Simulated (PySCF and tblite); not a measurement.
Conformer ensemble of pyrrolidine, C₄H₉N, numbered as in [CH2:1]1[CH2:2][CH2:3][NH:4][CH2:5]1

Geometries PBE0-D3(BJ)/def2-SVP; weights from PBE0-D3(BJ)/def2-TZVP (IEF-PCM, chloroform) energies and GFN2-xTB thermal corrections, with symmetry numbers and mirror pairs. Conformers within 1 kcal/mol (GFN2-xTB free energy) were kept, 3 at most. GIAO shieldings: PBE0/pcSseg-1 (IEF-PCM, chloroform). Shifts are against TMS (¹H), TMS (¹³C), NH3 (¹⁵N) at the same level. Codes: tblite and PySCF.

The 5-ring runs over atoms 1–2–3–4–5.

| conformer | shape | symmetry | E(GFN2, own minimum) kcal/mol | E(DFT) kcal/mol | G(298.15 K) kcal/mol | weight % | dipole D |
| --- | --- | --- | --- | --- | --- | --- | --- |
| 1 | 5-ring envelope (ring torsions -26, 45, -45, 26, 0°) | Cs | 1.39 | 0.37 | 0.00 | 63.3 | 1.11 |
| 2 | 5-ring envelope (ring torsions 23, -37, 37, -23, 0°) | Cs | 0.00 | 0.00 | 0.32 | 36.7 | 1.57 |

Weights (%) against temperature:

```json
{"T (K)": "150", "1": "63.2", "2": "36.8", "S(mix) cal/mol/K": "1.31"}
{"T (K)": "298.15", "1": "63.3", "2": "36.7", "S(mix) cal/mol/K": "1.31"}
{"T (K)": "450", "1": "63.1", "2": "36.9", "S(mix) cal/mol/K": "1.31"}
{"T (K)": "600", "1": "62.9", "2": "37.1", "S(mix) cal/mol/K": "1.31"}
{"T (K)": "800", "1": "62.5", "2": "37.5", "S(mix) cal/mol/K": "1.31"}
```

Averaged shifts at 298.15 K. ¹H: 2.70 (H3/H5, 4H), 1.49 (H1/H2, 4H) ppm. ¹³C: 50.2 (C3/C5), 26.0 (C1/C2) ppm. ¹⁵N: 58.7 (N4) ppm.

Coordinates of conformer 1 (Å):

```xyz
14

C    -0.916   -0.646   -0.189
C     0.564   -0.943    0.146
C     1.196    0.442    0.325
N     0.347    1.289   -0.486
C    -1.007    0.884   -0.169
H    -1.616   -1.105    0.524
H    -1.168   -1.031   -1.187
H     0.682   -1.564    1.046
H     1.046   -1.479   -0.684
H     2.244    0.484   -0.010
H     1.183    0.719    1.404
H     0.512    2.280   -0.337
H    -1.728    1.282   -0.901
H    -1.338    1.224    0.839
```

H on N, O and S are left out: they exchange, and hydrogen bonds move them by several ppm. Unscaled ¹⁵N shifts at such levels can be off by tens of ppm; differences between conformers or isomers are more reliable. Shifts are unscaled: against experiment ¹³C can be off by 15 ppm or more and ¹H by 0.8 ppm.

Search and properties took 42 s on 1 thread of Arm Neoverse V1, shared host (rough), launched as `OMP_NUM_THREADS=1 python ens_run.py task.json out`.


¹⁵N shifts are against a computed isolated NH3 molecule, about 20 ppm from the liquid.